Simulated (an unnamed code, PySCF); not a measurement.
Wanted: the gas-phase enthalpy of formation of CCCF at 298 K. Reaction (SMILES): CCCF + 2 C (CH4) -> 2 CC (C2H6) [ethane] + CF (CH3F) [fluoromethane]; bond separation energy.

Geometries: B3LYP-D3(BJ)/def2-TZVP minima from the unnamed code, one conformer each, not searched for the lowest. Correlated levels leave the core frozen unless marked. UHF or UKS for open shells. No spin-orbit coupling. Non-relativistic. CBS(X,Y): correlation extrapolated as X^-3; Hartree-Fock from the larger set. [CCSD(T)-MP2]/basis is that difference in the basis named. Thermal terms are rigid-rotor harmonic-oscillator values from B3LYP-D3(BJ) frequencies (unnamed code or PySCF) at 298.15 K and 1 atm. 1 Eh = 627.5095 kcal/mol. PBE is always shown; the other two functionals were drawn at random. The atomisation route leaves out scalar relativity and anharmonic zero-point terms, the atoms' spin-orbit terms, and in the frozen-core level the core correlation. Atomic data: G2/97 table in ASE.

Tabulated enthalpies of formation of the partners: C (CH4) -17.8 kcal/mol, ATcT 1.112; CC (C2H6) -20.0 kcal/mol, ATcT 1.112; CF (CH3F) -56.5 kcal/mol, ATcT 1.112. G2/97 and CRC values are older and not checked against later work.

| level | computed ΔH of the reaction (kcal/mol) | ΔHf by atomisation and measured atoms (kcal/mol) |
|---|---|---|
| PBE/def2-TZVPD (unnamed code) | 8.1 | -83.9 |
| B3LYP-D3(BJ)/def2-TZVPD (unnamed code + dftd3) | 8.3 | -70.1 |
| wB97X-V/def2-TZVPD (unnamed code) | 8.7 | -69.9 |
| RI-MP2/CBS(cc-pVTZ,cc-pVQZ)+[CCSD(T)-MP2]/cc-pVTZ (unnamed code) | 9.0 | -70.2 |

Q: Derive ΔHf from the reaction at each level, and compare how far the levels part by the two routes.

A: 
The partners sum to -60.9 kcal/mol (products minus other reactants), so ΔHf = (-60.9 - ΔH):
- PBE/def2-TZVPD: -69.0; errors -0.7 by the reaction, -15.6 by atomisation
- B3LYP-D3(BJ)/def2-TZVPD: -69.2; errors -0.9 by the reaction, -1.8 by atomisation
- wB97X-V/def2-TZVPD: -69.6; errors -1.3 by the reaction, -1.6 by atomisation
- RI-MP2/CBS(cc-pVTZ,cc-pVQZ)+[CCSD(T)-MP2]/cc-pVTZ: -69.9; errors -1.6 by the reaction, -1.9 by atomisation
All levels span 0.9 kcal/mol by the reaction and 14.0 by atomisation; without PBE they span 0.7 and 0.3. The errors are against the measured -68.3 kcal/mol (CRC Handbook).
